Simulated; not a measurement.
Reaction (isomerisation): `C#CCCN` → `C=NC(=C)C`

Program: an electronic-structure code. Geometries: PBE0-D4/def2-TZVP. ΔE: electronic, gas phase. CCSD(T)/CBS adds triple-zeta CCSD(T) − MP2 to the extrapolated MP2 energy (def2 sets, frozen cores). Functionals use def2-TZVPP. One conformer a species, not always the lowest.

```
    species  B2PLYP energy (Eh)
   `C#CCCN`          -211.21006
`C=NC(=C)C`          -211.23536
```

Question: Work out ΔE.

Answer: ΔE = (-211.23536) − (-211.21006) = -0.02530 Eh = -66.4 kJ/mol. CCSD(T)/CBS gives -61.0 kJ/mol.

Largest T1 diagnostic among the species: 0.012.

From PBE to PBE0 (25 % exact exchange), in def2-TZVPP and without D4, ΔE moves by +7.5 kJ/mol. The D4 term adds −4.0 kJ/mol with B3LYP and −2.0 kJ/mol with PBE0; it sums over pairs of atoms, weighted by their polarisabilities, and B3LYP, whose exchange is more repulsive, gets the larger term.

B3LYP here is the variant with VWN-RPA as its local correlation; programs differ in this.

Wall times of runs on species here (12 atoms): PBE0-D4/def2-TZVPP single point (2 runs), 1.9 to 3.8 s each; CCSD(T)/def2-TZVPP single point (2 runs), 1.7 to 3.6 min each. They ran on 4 threads of Arm Neoverse N1 or Arm Neoverse V2. The hosts were shared, and the program was a development build.
